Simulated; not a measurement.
The input, for the program:

```yaml
crystal:
  periodic: [false, false, false]
  atoms:
    - {symbol: B, position_ang: [0.000000, -0.193102, 0.766934]}
    - {symbol: N, position_ang: [0.000000, 0.079551, -0.711055]}
    - {symbol: H, position_ang: [0.000000, 0.965707, 1.655058]}
basis:
  gaussian: {orbitals: cc-pVDZ}
magnetization: {spin_polarized: true, initial_magnetization: 3}
correlation: {method: mp2, electrons: outside_noble_gas}
accuracy: high
```

```sh
$ dft run in.yaml --threads 1 --pin off --events-out ev --progress --plain --max-ram 2393MiB
```

The program prints:

```
675 factors; integrals over basis functions are off by at most 2.8e-9 eV
mean field evaluation 1: about -2163.3889 eV, gradient 9.6e0 eV
mean field evaluation 2: about -2163.3905 eV, gradient 9.6e0 eV
mean field evaluation 4: about -2164.7810 eV, gradient 1.7e0 eV
mean field evaluation 8: about -2164.9247 eV, gradient 2.5e-1 eV
mean field evaluation 16: about -2163.8818 eV, gradient 5.6e0 eV
mean field -2164.92902586 eV, -79.5596742588 hartree, gradient 6.1e-8 eV, S^2 3.764500; 2 other end points of the search recorded, 0 dependent functions left out
2 core orbitals not correlated: weight in the atoms' cores, before any rotation towards them, 1.000 or more for the frozen orbitals, at most 0.000 for the correlated occupied ones
reference -2164.92902586 eV, -79.5596742588 hartree; 6, 3 occupied and 25, 28 virtual orbitals, 675 factors
second order -4.12130281 eV of doubles, -0.00000000 eV of singles
Total energy: -2169.05032867 eV, -79.7111293433 hartree
```

Ran on 1 thread of Arm Neoverse V1, shared host: 0.27 s wall, 0.18 GiB peak host memory.
